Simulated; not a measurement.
Input for the program: R-RI-MP2/aug-cc-pVTZ on C2H9NO (a complex). Files ending in .json are basis or fitting sets from the Basis Set Exchange.

Input:
```yaml
crystal:
  periodic: [false, false, false]
  atoms:
    - {symbol: C, position_ang: [0.73665814, 0.27660955, 0.26199625]}
    - {symbol: O, position_ang: [0.50165710, -0.91355932, 0.98111675]}
    - {symbol: H, position_ang: [-0.19378940, 0.76657654, -0.05503265]}
    - {symbol: H, position_ang: [1.30308861, 0.02065086, -0.63455461]}
    - {symbol: H, position_ang: [1.32656423, 1.00478854, 0.83584063]}
    - {symbol: H, position_ang: [0.00761938, -0.68724467, 1.79612594]}
    - {symbol: C, position_ang: [0.54944608, 0.05273533, 4.28761196]}
    - {symbol: N, position_ang: [-0.66298936, -0.22538896, 3.50936947]}
    - {symbol: H, position_ang: [1.05582139, 0.91830367, 3.86007704]}
    - {symbol: H, position_ang: [1.22778134, -0.79588589, 4.20230415]}
    - {symbol: H, position_ang: [0.36811179, 0.24909758, 5.35017106]}
    - {symbol: H, position_ang: [-1.30440460, 0.55806109, 3.54169012]}
    - {symbol: H, position_ang: [-1.15596177, -1.02876662, 3.88134156]}
basis:
  gaussian:
    orbitals: aug-cc-pVTZ
    fitting: {mean_field: def2-universal-JKFIT, correlation: aug-cc-pVTZ-RIFIT.json}
magnetization: {spin_polarized: false}
correlation: {method: mp2, electrons: outside_noble_gas}
scf: {lower_state_search: off}
```

Output:

```
WARN dft: RAYON_NUM_THREADS=1 ignored (pool sized by the plan → 1); use --threads N
Functional definition: HF
these checks for a lower state are left out or cut short: stability, starts, cluster_reference, orbital_swaps, neighbouring_geometries, increment
integrals: 0.57 GiB planned
466 factors; integrals over basis functions are off by at most 9.5e-1 eV
mean field: 0.87 GiB planned
mean field evaluation 1: about -5719.9240 eV, gradient 4.4e1 eV
mean field evaluation 2: about -5723.0584 eV, gradient 2.3e1 eV
mean field evaluation 4: about -5724.0021 eV, gradient 1.1e0 eV
mean field -5724.00594943 eV, -210.3533387710 hartree, gradient 1.2e-6 eV, S^2 0.000000; 0 other end points of the search recorded, 0 dependent functions left out
4 core orbitals not correlated
838 factors; their error is unknown
reference -5724.00594943 eV, -210.3533387710 hartree; 14, 14 occupied and 373, 373 virtual orbitals, 838 factors
second order -23.27438185 eV of doubles, -0.00000000 eV of singles
Total energy: -5747.28033128 eV, -211.2086565279 hartree
Checks for a lower state left out: stability, starts, cluster_reference, orbital_swaps, neighbouring_geometries, increment
```

Self-consistency was reached.

Cost: about 8 core-seconds (a rough figure).
